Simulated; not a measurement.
## Molecular dynamics of CH₄O₂S

The input (input.yaml):

```yaml
crystal:
  periodic: [false, false, false]
  atoms:
    - { symbol: S, position_ang: [0.566062, 0.231833, -2.589192] }
    - { symbol: H, position_ang: [-0.547328, 1.008938, -2.68411] }
    - { symbol: H, position_ang: [-0.022223, -0.56339, -1.644929] }
    - { symbol: O, position_ang: [0.143835, 0.156286, 2.315503] }
    - { symbol: C, position_ang: [0.093536, -0.053011, 0.984642] }
    - { symbol: O, position_ang: [-0.531342, -0.94651, 0.443298] }
    - { symbol: H, position_ang: [-0.411051, -0.544444, 2.728294] }
    - { symbol: H, position_ang: [0.708511, 0.710197, 0.446493] }
basis:
  gaussian: { orbitals: def2-SVP }
hamiltonian:
  xc: revpbe
  dispersion: d4
md:
  timestep: 1.0
  n_steps: 100
  ensemble: nve_milne
  temperature: 1000.0
  initial_velocities: maxwell_boltzmann
  seed: 504054
scf:
  lower_state_search: "off"
```

Command:

```bash
$ dft run input.yaml --threads 1 --pin off --max-ram 2048MiB --backend cpu --events-out ev --progress --plain --runs-dir out
```

It starts from a relaxed structure.

Output, in part (step lines, the closing report, with atoms numbered from 0):

```
md step     0: t =     0.00 fs  T =  1000.0 K  F+E_penalty+E_count = -16021.42006222 eV  E_kin = 0.775560 eV  conserved = -16020.64450222 eV  (18 SCF iters)
[... lines left out ...]
Total energy: -16020.94562630 eV, -588.7588923797 hartree
Atom 0 at     0.537416     0.223557    -2.609083 Å, force     1.035359    -1.105443     1.579003 eV/Å
Atom 1 at     1.878767     0.285917    -2.149821 Å, force    -1.106288     0.049910    -0.503807 eV/Å
Atom 2 at     0.282949    -0.764346    -1.587643 Å, force     0.052210     1.147714    -1.175807 eV/Å
Atom 3 at     0.273251     0.131619     2.287264 Å, force    -0.249491    -0.665086     1.151123 eV/Å
Atom 4 at    -0.348985     0.064209     1.077684 Å, force     0.586317    -0.660847    -0.452825 eV/Å
Atom 5 at    -0.408902    -0.950733     0.375605 Å, force    -0.343955     1.612049     1.082412 eV/Å
Atom 6 at     0.452021    -0.748937     2.783525 Å, force    -0.318907     1.188609    -1.601661 eV/Å
Atom 7 at    -0.699253     1.163683     0.846284 Å, force     0.344754    -1.566907    -0.078438 eV/Å
Dipole moment:     0.142054    -0.032870     0.685575 e Å
```

The steps, from the saved trajectory:

| time (fs) | T (K) | potential energy less start (eV) | conserved less start (meV/atom) |
| --- | --- | --- | --- |
| 0.0 | 1000 | 0.000 | 0.00 |
| 3.0 | 606 | 0.305 | -0.08 |
| 6.0 | 512 | 0.383 | 0.57 |
| 9.0 | 489 | 0.395 | -0.18 |
| 12.0 | 729 | 0.206 | -0.53 |
| 15.0 | 585 | 0.323 | 0.09 |
| 18.0 | 512 | 0.379 | 0.03 |
| 21.0 | 413 | 0.453 | -0.29 |
| 24.0 | 614 | 0.298 | -0.19 |
| 27.0 | 719 | 0.216 | -0.21 |
| 30.0 | 403 | 0.461 | -0.24 |
| 33.0 | 448 | 0.427 | -0.16 |
| 36.0 | 390 | 0.473 | -0.04 |
| 39.0 | 630 | 0.287 | -0.05 |
| 42.0 | 375 | 0.481 | -0.48 |
| 45.0 | 436 | 0.438 | 0.14 |
| 48.0 | 402 | 0.466 | 0.30 |
| 51.0 | 630 | 0.284 | -0.33 |
| 54.0 | 338 | 0.513 | -0.03 |
| 57.0 | 545 | 0.355 | 0.24 |
| 60.0 | 478 | 0.401 | -0.46 |
| 63.0 | 480 | 0.401 | -0.29 |
| 66.0 | 524 | 0.369 | -0.04 |
| 69.0 | 422 | 0.447 | -0.18 |
| 72.0 | 489 | 0.397 | 0.02 |
| 75.0 | 503 | 0.383 | -0.40 |
| 78.0 | 553 | 0.347 | -0.04 |
| 81.0 | 379 | 0.485 | 0.44 |
| 84.0 | 624 | 0.289 | -0.40 |
| 87.0 | 491 | 0.391 | -0.44 |
| 90.0 | 679 | 0.253 | 0.42 |
| 93.0 | 434 | 0.437 | -0.26 |
| 96.0 | 542 | 0.351 | -0.51 |
| 99.0 | 422 | 0.449 | 0.11 |

All steps were run. The conserved energy stayed within 0.76 meV per atom of its start (net change -0.4 meV per atom), so the integration is sound. The temperature averaged 0.50 of the 1000 K drawn at the start: a run that starts near a minimum puts about half its kinetic energy into the potential. A run of 0.1 ps of so small a system gives no equilibrium averages.

The same pairs are bonded in the first frame and the last. Pairs count as bonded within 1.25 times the sum of covalent radii (0.12 Å more for H–H).

Last frame:

```xyz
8
Properties=species:S:1:pos:R:3
S 0.537 0.224 -2.609
H 1.879 0.286 -2.150
H 0.283 -0.764 -1.588
O 0.273 0.132 2.287
C -0.349 0.064 1.078
O -0.409 -0.951 0.376
H 0.452 -0.749 2.784
H -0.699 1.164 0.846
```

Time of the run: 4.2 min on 1 thread of Intel(R) Xeon(R) Processor @ 2.50GHz (Skylake/Cascade Lake), with other jobs on the host, peak memory 0.1 GiB.
